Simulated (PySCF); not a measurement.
# One shape, several levels: SiH2OF (SMILES O[SiH]F)

We compute a comparison of 6 runs (U-wB97X-V/STO-3G, UPBE0/STO-3G, USVWN5/STO-3G, UMP2/STO-3G, ROCCSD(T)/STO-3G, FCI/STO-3G) of SiH2OF. Input form: a Python script.

The results are computed with PySCF 2.14.0.

4 further runs of the same task are left out: 1 that didn't finish, 3 set aside as unsound or not needed.

## (1) The structure to begin with

The species is SiH2OF (5 atoms), meant as a doublet with charge 0. SMILES: `O[SiH]F`. The Si2–F3 distance was set to 2.405 Å, away from the relaxed value. At this shape a bond of the SMILES string is far longer than usual.

Bond lengths: O1–Si2 1.636 Å, O1–H4 0.959 Å, Si2–H5 1.490 Å. Angles: O1–Si2–H5 105.3°, Si2–O1–H4 119.2°. A long bond or contact: Si2–F3 2.405 Å.

## (2) A single-point energy at U-wB97X-V/STO-3G (run 1)

Input file geometry.xyz:

```xyz
5

O     -0.576749    -1.585015     0.111808
Si     0.322351    -0.454715     0.881208
F      0.207000     1.646500    -0.283100
H     -1.526049    -1.465515     0.050108
H      1.727251    -0.943015     0.792508
```

Input file run.py:

```python
from pyscf import gto, dft

molecule = gto.M(
    atom='geometry.xyz',
    spin=1,
    verbose=3,
    max_memory=1860,
    basis='sto-3g',
    charge=0,
)

mf = dft.UKS(molecule, xc='wb97x-v')
mf.nlcgrids.level = 1
mf.conv_tol = 1e-10
mf.grids.level = 5
mf.kernel()
if not mf.converged:
    mf = mf.newton().run(mf.mo_coeff, mf.mo_occ)

e_final = mf.e_tot
print('E = %.10f Eh' % e_final)
```

Started as:

```console
$ OMP_NUM_THREADS=1 python run.py
```

Log:

```text
converged SCF energy = -459.65479396207  <S^2> = 0.82781154  2S+1 = 2.0763541
E = -459.6547939621 Eh
```

Run time: 48 s. Hardware: 1 thread of Arm Neoverse V1, shared host; peak memory 0.21 GiB.

## (3) The energy at UPBE0/STO-3G (run 2)

Input file calc.py:

```python
from pyscf import gto, dft

mol = gto.Mole()
mol.atom = '''
O     -1.089898    -2.995244     0.211286
Si     0.609155    -0.859287     1.665242
F      0.391173     3.111434    -0.534981
H     -2.883815    -2.769422     0.094690
H      3.264031    -1.782040     1.497623
'''
mol.spin = 1
mol.basis = 'sto-3g'
mol.max_memory = 1860
mol.unit = 'bohr'
mol.verbose = 3
mol.build()

mf = dft.UKS(mol)
mf.xc = 'pbe0'
mf.conv_tol = 1e-10
mf.grids.level = 5
mf.kernel()
if not mf.converged:
    mf = mf.newton().run(mf.mo_coeff, mf.mo_occ)

e_final = mf.e_tot
print('Final energy', e_final)
```

Started as:

```console
$ OMP_NUM_THREADS=1 python calc.py
```

Log:

```text
converged SCF energy = -459.479518807518  <S^2> = 0.81652866  2S+1 = 2.0654575
Final energy -459.47951880751793
```

Wall time 9.9 s (1 thread of Arm Neoverse V1, shared host); peak memory 0.21 GiB.

Runs 3 to 5 aren't shown in full; the table further down has their settings and results.

## (4) The energy at FCI/STO-3G (run 6)

Input file mol.xyz:

```xyz
5

O     -0.576749    -1.585015     0.111808
Si     0.322351    -0.454715     0.881208
F      0.207000     1.646500    -0.283100
H     -1.526049    -1.465515     0.050108
H      1.727251    -0.943015     0.792508
```

Input file job.py:

```python
from pyscf import gto, scf, mcscf

mol = gto.Mole()
mol.atom = 'mol.xyz'
mol.basis = 'sto-3g'
mol.spin = 1
mol.max_memory = 1860
mol.charge = 0
mol.verbose = 3
mol.build()

calc0 = scf.ROHF(mol)
calc0.conv_tol = 1e-10
calc0.kernel()
if not calc0.converged:
    calc0 = calc0.newton().run(calc0.mo_coeff, calc0.mo_occ)

cas = mcscf.CASCI(calc0, calc0.mo_coeff.shape[-1] - 7, (mol.nelec[0] - 7, mol.nelec[1] - 7))  # full CI above the frozen core
cas.fix_spin_(ss=0.75)
cas.kernel()
energy = cas.e_tot
print('E(%s) = %.9f' % ('FCI', energy))
```

Started as:

```console
$ OMP_NUM_THREADS=1 python job.py
```

Log:

```text
converged SCF energy = -458.529995371369
CASCI E = -458.635621575883  E(CI) = -73.4004047782597  S^2 = 0.7500000
E(FCI) = -458.635621576
```

Wall time 3.1 min (1 thread of Arm Neoverse V1, shared host); peak memory 0.56 GiB.

## (5) Overview of the runs

```
run             level  nlc grid  integration grid  energy (Eh)  dipole moment (D) of the reference  HOMO energy (eV)  LUMO energy (eV)  wall time
  1  U-wB97X-V/STO-3G         1                 5  -459.654794                                1.68             -5.14              3.31       48 s
  2      UPBE0/STO-3G         –                 5  -459.479519                                1.78             -2.87              1.07      9.9 s
  3     USVWN5/STO-3G         –                 5  -457.342613                                1.94             -0.51             -0.21       12 s
  4       UMP2/STO-3G         –                 –  -458.602883                                1.10             -5.73              6.50     0.89 s
  5  ROCCSD(T)/STO-3G         –                 –  -458.634476                                1.02                 –                 –      1.4 s
  6        FCI/STO-3G         –                 –  -458.635622                                1.02                 –                 –    3.1 min
```

## (6) Results

| quantity | value |
| --- | --- |
| run 6: total energy | -458.63562 Eh |
| run 6: dipole moment (Hartree–Fock density) | 1.02 D |
| run 6: correlation energy (7 core orbitals frozen) | -105.6 mEh |

What this shows: Against full CI in this basis: UMP2 +32.7 mEh; ROCCSD(T) +1.1 mEh. Over runs 1, 2, 3 the dipole moment (its size) runs from 1.68 D (U-wB97X-V/STO-3G) to 1.94 D (USVWN5/STO-3G). Totals of different functionals can't be ranked against each other. In run 5 the T1 diagnostic is large, so a single reference may not serve. In runs 1, 2, 3, 4, 5, 6 the basis is minimal, so the values are rough. Spin contamination of the reference: run 4 ⟨S²⟩ = 0.94. All runs together took 4.3 min, the longest 3.1 min.
